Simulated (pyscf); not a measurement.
H₃C–Be–CH₃ + H atom (H•) -> [Be–CH₃]• + methane (CH₄), a substitution at C (doublet surface; Be–C broken, C–H formed). Structures and frequencies: ωB97X-D3(BJ)/def2-SVP in PySCF. Correlated levels are frozen-core, on RHF or UHF. ΔMP2 is the change of the MP2 total energy from the triple- to the quadruple-zeta basis. Energies in kcal/mol from the separated reactants.

AM1 to PM7: differences of heats of formation from MOPAC. Open shells are spin-unrestricted. 

Problem. In single points AM1 puts the saddle at 17.3 kcal/mol and the reaction energy at -10.4 kcal/mol. Should these be trusted to within a few kcal/mol? Compare with CCSD(T)/def2-TZVPP + ΔMP2(QZVPP).

Solution. CCSD(T)/def2-TZVPP + ΔMP2(QZVPP) gives ΔE‡ = 27.5 kcal/mol and ΔE = -16.7 kcal/mol. AM1 lies 10.2 kcal/mol under it in the barrier, so on this step it does not hold to within a few kcal/mol. In the reaction energy it lies 6.3 kcal/mol over it, but that is not all AM1's miss: heats of formation include zero-point and thermal energy, which the CCSD(T) electronic energies leave out, and binding the free H atom in methane raises the zero-point energy. CCSD(T)/def2-TZVPP + ΔMP2(QZVPP) has limits of its own. Abstraction by the radical was not located in this set and often lies lower. This is the saddle that the search found; another between the same sides may lie lower. The angle at the attacked C is 152°. The CCSD(T) − MP2 part came from the unnamed code, without density fitting, on the same reference.
